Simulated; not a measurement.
# SiH2SO (SMILES O[Si]S) at 6 levels

Wanted: a comparison of 6 runs (B3LYP/STO-3G, PBE0/STO-3G, UB3LYP/STO-3G, r2SCAN/STO-3G, UCCSD(T)/STO-3G, FCI/STO-3G) of SiH2SO. 

The results are computed with an electronic-structure code.

75 further runs of the same task are left out: 3 that didn't finish, 72 set aside as unsound or not needed.

### 1 The structure to begin with

SiH2SO has 5 atoms, charge 0, and is taken as a singlet. SMILES: `O[Si]S`. The S3–Si2 distance was set to 2.720 Å, away from the relaxed value.

Bond lengths: O1–Si2 1.646 Å, O1–H4 0.960 Å, S3–H5 1.346 Å. Angles: Si2–O1–H4 123.1°. A long bond or contact: Si2–S3 2.720 Å.

### 2 A single-point energy at B3LYP/STO-3G (run 1)

job.yaml

```yaml
crystal:
  periodic: [false, false, false]
  atoms:
    - symbol: O
      position_ang: [-1.725843, -0.700726, -0.435754]
    - symbol: Si
      position_ang: [-1.487943, 0.909474, -0.189454]
    - symbol: S
      position_ang: [1.167700, 1.118600, 0.360300]
    - symbol: H
      position_ang: [-1.020543, -1.349926, -0.377154]
    - symbol: H
      position_ang: [1.523000, -0.176500, 0.270700]
basis:
  gaussian:
    orbitals: STO-3G
hamiltonian:
  xc: {name: B3LYP}
accuracy: high
```

Command:

```
$ dft run job.yaml --threads 1 --pin off --max-ram 2610MiB --events-out events.jsonl --progress --plain --runs-dir runs
```

The log of the run:

```text
Warning: RAYON_NUM_THREADS=1 ignored (pool sized by the plan → 1); use --threads N
Functional definition: B3LYP
  name "B3LYP"
  parameter a0 = 0.2
  parameter ax = 0.72
  parameter ac = 0.81
  exchange = (1 - a0 - ax)*slater_x + ax*b88_x + a0*exact_x
  correlation = (1 - ac)*vwn_rpa_c + ac*lyp_c
443 factors; integrals over basis functions are off by at most 3.2e-8 eV
mean field evaluation 1: about -20547.3100 eV, gradient 2.4e1 eV
mean field evaluation 2: about -20495.8592 eV, gradient 8.7e1 eV
mean field evaluation 4: about -20550.4394 eV, gradient 2.7e0 eV
mean field evaluation 8: about -20550.4684 eV, gradient 9.0e-2 eV
mean field evaluation 16: about -20550.4685 eV, gradient 3.3e-6 eV
mean field -20550.46849481 eV, -755.2157875763 hartree, gradient 3.2e-8 eV, S^2 0.000000; 0 other end points of the search recorded, 0 dependent functions left out
reference -20550.46852357 eV, -755.2157886334 hartree; 20, 20 occupied and 5, 5 virtual orbitals, 443 factors
Total energy: -20550.46852357 eV, -755.2157886334 hartree
```

Wall time 1.2 s (1 thread of Arm Neoverse V2, shared host); peak memory 0.099 GiB.

### 3 The energy at PBE0/STO-3G (run 2)

job.yaml

```yaml
crystal:
  periodic: [false, false, false]
  atoms:
    - {symbol: O, position_ang: [-1.725843, -0.700726, -0.435754]}
    - {symbol: Si, position_ang: [-1.487943, 0.909474, -0.189454]}
    - {symbol: S, position_ang: [1.167700, 1.118600, 0.360300]}
    - {symbol: H, position_ang: [-1.020543, -1.349926, -0.377154]}
    - {symbol: H, position_ang: [1.523000, -0.176500, 0.270700]}
basis:
  gaussian:
    orbitals: STO-3G
accuracy: high
hamiltonian:
  xc: {name: PBE0}
```

Command:

```
$ dft run job.yaml --threads 1 --pin off --max-ram 2610MiB --events-out events.jsonl --progress --plain --runs-dir runs
```

The log of the run:

```text
Warning: RAYON_NUM_THREADS=1 ignored (pool sized by the plan → 1); use --threads N
Functional definition: PBE0
  name "PBE0"
  parameter a = 0.25
  parameter kappa = 0.804
  parameter beta = 0.06672455060314922
  exchange = (1 - a)*pbe_x(kappa = kappa, mu = beta*pi^2/3) + a*exact_x
  correlation = pbe_c(beta = beta)
443 factors; integrals over basis functions are off by at most 3.2e-8 eV
mean field evaluation 1: about -20538.6095 eV, gradient 2.4e1 eV
mean field evaluation 2: about -20492.4074 eV, gradient 8.7e1 eV
mean field evaluation 4: about -20541.7227 eV, gradient 2.1e0 eV
mean field evaluation 8: about -20541.7337 eV, gradient 1.8e-2 eV
mean field evaluation 16: about -20541.7337 eV, gradient 8.2e-7 eV
mean field -20541.73367529 eV, -754.8947888799 hartree, gradient 3.4e-8 eV, S^2 0.000000; 0 other end points of the search recorded, 0 dependent functions left out
reference -20541.73367674 eV, -754.8947889329 hartree; 20, 20 occupied and 5, 5 virtual orbitals, 443 factors
Total energy: -20541.73367674 eV, -754.8947889329 hartree
```

Wall time 1.1 s (1 thread of Arm Neoverse V2, shared host); peak memory 0.099 GiB.

Runs 3 to 5 aren't shown in full; the table further down has their settings and results.

### 4 A single-point energy at FCI/STO-3G (run 6)

Changes to job.yaml since step 3:

```diff
@@ -11,4 +11,5 @@
     orbitals: STO-3G
+correlation:
+  method: fci
+  frozen_orbitals: {H: 0, O: 1, S: 5, Si: 5}
 accuracy: high
-hamiltonian:
-  xc: {name: PBE0}
```

Command:

```
$ dft run job.yaml --threads 1 --pin off --max-ram 2610MiB --events-out events.jsonl --progress --plain --runs-dir runs
```

The log of the run:

```text
Warning: RAYON_NUM_THREADS=1 ignored (pool sized by the plan → 1); use --threads N
Functional definition: HF
  name "HF"
  exchange = exact_x
  correlation = 0
443 factors; integrals over basis functions are off by at most 3.2e-8 eV
mean field evaluation 1: about -20505.6667 eV, gradient 2.5e1 eV
mean field evaluation 2: about -20505.7258 eV, gradient 2.5e1 eV
mean field evaluation 4: about -20509.1194 eV, gradient 1.6e0 eV
mean field evaluation 8: about -20509.1436 eV, gradient 1.8e-3 eV
mean field -20509.14364839 eV, -753.6971274814 hartree, gradient 1.5e-8 eV, S^2 0.000000; 0 other end points of the search recorded, 0 dependent functions left out; unrestricted orbitals would lower it
mean field evaluation 16: about -20509.2176 eV, gradient 1.7e-1 eV
11 core orbitals not correlated: weight in the atoms' cores, before any rotation towards them, 1.000 or more for the frozen orbitals, at most 0.000 for the correlated occupied ones
reference -20509.14364839 eV, -753.6971274814 hartree; 9, 9 occupied and 5, 5 virtual orbitals, 443 factors
state -20513.10651384 eV, -753.8427601006 hartree
Total energy: -20513.10651384 eV, -753.8427601006 hartree
```

Wall time 19 s (1 thread of Arm Neoverse V2, shared host); peak memory 0.36 GiB.

### 5 Overview of the runs

| run | level | frozen core orbitals | energy (Eh) | wall time |
| --- | --- | --- | --- | --- |
| 1 | B3LYP/STO-3G | – | -755.215789 | 1.2 s |
| 2 | PBE0/STO-3G | – | -754.894789 | 1.1 s |
| 3 | UB3LYP/STO-3G | – | -755.215789 | 2 s |
| 4 | r2SCAN/STO-3G | – | -755.156244 | 2.9 s |
| 5 | UCCSD(T)/STO-3G | 11 | -753.841344 | 0.68 s |
| 6 | FCI/STO-3G | 11 | -753.842760 | 19 s |

### 6 What came out

| quantity | value |
| --- | --- |
| run 6: total energy | -753.84276 Eh |
| run 6: correlation energy (11 core orbitals frozen) | -145.6 mEh |

Against full CI in this basis: UCCSD(T) +1.4 mEh. Totals of different functionals can't be ranked against each other. In runs 1, 2, 3, 4, 5, 6 the basis is minimal, so the values are rough. Spin contamination of the reference: run 5 ⟨S²⟩ = 0.29. All runs together took 27 s, the longest 19 s.
